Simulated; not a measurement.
Saddle point of CH5NO2S, closed shell (CH₂O₂S ([OH][C]([OH])[S]) + NH₃ → CH₂O₂S ([O][C]([OH])[SH]) + NH₃; bonds formed: H1–N7, S5–H6; bonds broken: H1–O2, H6–N7), PBE0-D4/def2-TZVP structure:

H1  (-1.257, 0.174, -0.071)
O2  (0.007, 0.602, 1.086)
C3  (1.108, 0.202, 0.706)
O4  (2.183, 0.440, 1.473)
S5  (1.468, -0.662, -0.742)
H6  (-0.229, -0.583, -1.126)
N7  (-1.394, -0.306, -0.984)
H8  (1.853, 0.924, 2.244)
H9  (-1.993, -1.117, -0.896)
H10  (-1.746, 0.327, -1.691)
(Å)

Energies are electronic, without zero-point energy. Barriers and step energies count from the start structure reached by relaxing down the imaginary mode; all methods use the PBE0-D4 structures, on which another method's saddle can fall below an end. Program: an electronic-structure code. Basis: def2-TZVPP, with def2-QZVPP for the basis limit. Cores are frozen in the correlated methods. B3LYP uses VWN-RPA correlation. Extrapolation: Hartree–Fock as exp(−7.88 √X), correlation as X^−2.97.

```
      method  barrier (eV)  step energy (eV)
       SPW92         0.025             0.148
      PBE-D4         0.077            -0.026
     BLYP-D4         0.121            -0.085
   r2SCAN-D4             ?            -0.012
      B97M-V             ?            -0.060
     PBE0-D4             ?             0.003
    B3LYP-D4         0.180            -0.050
  r2SCAN0-D4         0.175             0.016
    BHLYP-D4         0.262            -0.034
CAM-B3LYP-D4         0.211            -0.029
     wB97X-V         0.210            -0.056
     wB97M-V         0.242            -0.014
      B2PLYP         0.208            -0.048
    PBE-QIDH         0.200             0.008
  RPA on PBE         0.274            -0.063
          HF         0.415            -0.120
         MP2         0.213            -0.018
        CCSD         0.292            -0.061
     CCSD(T)         0.255            -0.042
```

Task: Fill in the withheld barriers. (To be estimated.)

Result: The calculation gives: r2SCAN-D4 0.112; B97M-V 0.211; PBE0-D4 0.149 eV. Each is the energy of the saddle less that of the start structure, by the same method.

For comparison, the barrier by CCSD(T) at an estimated basis limit (MP2 extrapolated from triple and quadruple zeta, plus CCSD(T) − MP2 in triple zeta) is 0.229 eV.

T1 diagnostic: at most 0.016.

Labels in which every atom is bracketed show which atoms are joined, not bond orders.

For scale, one of the runs: CCSD(T)/def2-TZVPP, 236 basis functions, launched by `dft run in.yaml --threads 4 --pin off --events-out ev --progress --plain --max-ram 9574MiB`. Time: 110 s of wall clock on 4 CPU threads of an Arm Neoverse V2; the host was shared. Peak host memory: 4.6 GiB.
